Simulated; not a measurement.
Isomers of C3H4O2, relaxed with PBE0-D4/def2-TZVP; electronic energies, one conformer each and not always the lowest. Functionals use def2-TZVPP; CBS adds triple-zeta CCSD(T) − MP2 to the MP2 limit of def2-TZVPP and def2-QZVPP.

Q: Order them by energy at frozen-core CCSD(T)/CBS, lowest first. (Estimate.)
A. `C1=COCO1`
B. `OC1=CCO1`
C. `O=CC1CO1`
D. `O=C1CCO1`
E. `CC(=O)C=O`
F. `OC1=COC1`

A: D (0.0 kcal/mol), E (4.0 kcal/mol), A (24.5 kcal/mol), C (29.2 kcal/mol), B (32.4 kcal/mol), F (44.6 kcal/mol).

Q: How do PBE0-D4, r2SCAN-D4, PBE-D4, B2PLYP place them (kcal/mol, against `O=C1CCO1`)? (An estimate is asked.)

A: the program gave:
```
     isomer  PBE0-D4  r2SCAN-D4  PBE-D4  B2PLYP
 `OC1=CCO1`     32.8       33.9    33.3    34.2
 `OC1=COC1`     45.9       47.5    45.5    46.8
`CC(=O)C=O`      8.3        6.6     7.2     3.1
 `C1=COCO1`     26.6       26.9    27.5    26.3
 `O=CC1CO1`     30.6       30.2    30.0    29.4
```

Wall-clock times of runs on species here: PBE0-D4/def2-TZVP vibrational analysis (6 runs), 71 s to 3.8 min each. They ran on 2 to 4 threads of various Arm Neoverse and Intel Xeon processors (where recorded). Some shared hosts; development build.
